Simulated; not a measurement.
Geometry (Å), basis def2-TZVPD:
```xyz
6

C     -0.71994    -0.04380    -0.00540
C      0.71994     0.04380     0.00540
H     -1.33154     0.49434     0.71320
H     -1.25097    -0.65147    -0.73258
H      1.33086    -0.64327     0.58397
H      1.25165     0.80040    -0.56458
```

Output of a run of the program:

```
WARN dft: RAYON_NUM_THREADS=1 ignored (pool sized by the plan → 1); use --threads N
Functional definition: SVWN5
integrals: 0.02 GiB planned
552 factors; their error is unknown
mean field: 0.29 GiB planned
mean field evaluation 1: about -2108.3021 eV, gradient 3.8e1 eV
mean field evaluation 2: about -2098.6670 eV, gradient 5.5e1 eV
mean field evaluation 4: about -2115.4587 eV, gradient 9.2e-1 eV
mean field evaluation 8: about -2115.4391 eV, gradient 6.1e-3 eV
mean field -2115.43913417 eV, -77.7409542847 hartree, gradient 6.6e-6 eV, S^2 2.002419; 0 other end points of the search recorded, 0 dependent functions left out
the calculation of the forces begins
reference -2115.43916746 eV, -77.7409555080 hartree; 9, 7 occupied and 101, 103 virtual orbitals, 552 factors
Total energy: -2115.43916746 eV, -77.7409555080 hartree
Atom 0 at    -0.719939    -0.043804    -0.005404 Å, force     1.232073     0.074964     0.009248 eV/Å
Atom 1 at     0.719939     0.043804     0.005404 Å, force    -1.232073    -0.074964    -0.009248 eV/Å
Atom 2 at    -1.331540     0.494337     0.713196 Å, force    -0.250470     0.205921     0.276109 eV/Å
Atom 3 at    -1.250973    -0.651466    -0.732581 Å, force    -0.219501    -0.234516    -0.279636 eV/Å
Atom 4 at     1.330865    -0.643272     0.583966 Å, force     0.250211    -0.263171     0.222510 eV/Å
Atom 5 at     1.251648     0.800400    -0.564581 Å, force     0.219761     0.291765    -0.218983 eV/Å
Dipole moment:     0.000000     0.000000     0.000000 e Å
```

Problem. Write an input that produces this run.

Solution. This is not unique; one that fits is 
Input:
```yaml
crystal:
  periodic: [false, false, false]
  atoms:
    - {symbol: C, position_ang: [-0.71993907, -0.04380357, -0.00540404]}
    - {symbol: C, position_ang: [0.71993907, 0.04380357, 0.00540404]}
    - {symbol: H, position_ang: [-1.33153966, 0.49433659, 0.71319632]}
    - {symbol: H, position_ang: [-1.25097276, -0.65146555, -0.73258128]}
    - {symbol: H, position_ang: [1.33086456, -0.64327154, 0.58396641]}
    - {symbol: H, position_ang: [1.25164786, 0.80040050, -0.56458145]}
basis:
  gaussian:
    orbitals: def2-TZVPD
hamiltonian:
  xc: {name: SVWN5}
magnetization: {spin_polarized: true, initial_magnetization: 2}
output: {forces: true}
```
